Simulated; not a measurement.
Chalcopyrite CuGaS2 was calculated with rVV10 (plane waves, PAW).

Numerical settings: plane-wave cutoff 520 eV, 10×10×10 k mesh, Fermi–Dirac smearing 0.01 eV, no spin polarisation, scalar-relativistic PAW data made under PBE.

On both sides of the equilibrium volume: at 19.018 Å³/atom the pressure is 1.60 GPa and the direct gap at Γ 0.564 eV; at 19.794 Å³/atom they are -1.40 GPa and 0.369 eV. The fitted bulk modulus is 74.8 GPa.

Question: Work out the volume deformation potential of this gap and its pressure coefficient, in two ways.

Answer: a_V = dE_g/d ln V = (0.369 − 0.564)/ln(19.794/19.018) = -4.88 eV. Since dP = −B d ln V, dE_g/dP = −a_V/B = 65 meV/GPa. Straight from the pressures: (0.564 − 0.369)/(1.60 − (-1.40)) = 65 meV/GPa. At this level and over this range the gap at Γ widens under pressure.

Spin–orbit coupling is not included.

Note: the bulk modulus comes from volumes at which shape and atoms were relaxed.
